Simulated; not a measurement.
System: antifluorite Na2Se. Method: PBEsol (plane waves, PAW).

Run with plane-wave cutoff 520 eV, 8×8×8 k mesh, Fermi–Dirac smearing 0.01 eV, scalar-relativistic PAW data made under PBE.

Computed points:

```tsv
V (Å³/atom)	E − E_lowest (meV/atom)	P (GPa)
24.327	8.18	1.782
24.844	3.51	1.124
25.362	0.85	0.533
25.879	0.00	0.001
26.397	0.78	-0.477
26.914	3.03	-0.908
27.432	6.60	-1.296
```

Problem. Fit the third-order Birch–Murnaghan equation and give B0 and B′.

Solution. V0 = 25.880 Å³/atom, B0 = 25.2 GPa, B′ = 4.3 (fit to the energies at full precision).

Static lattice: no zero-point or thermal effects.

The program is a code for electronic structure.
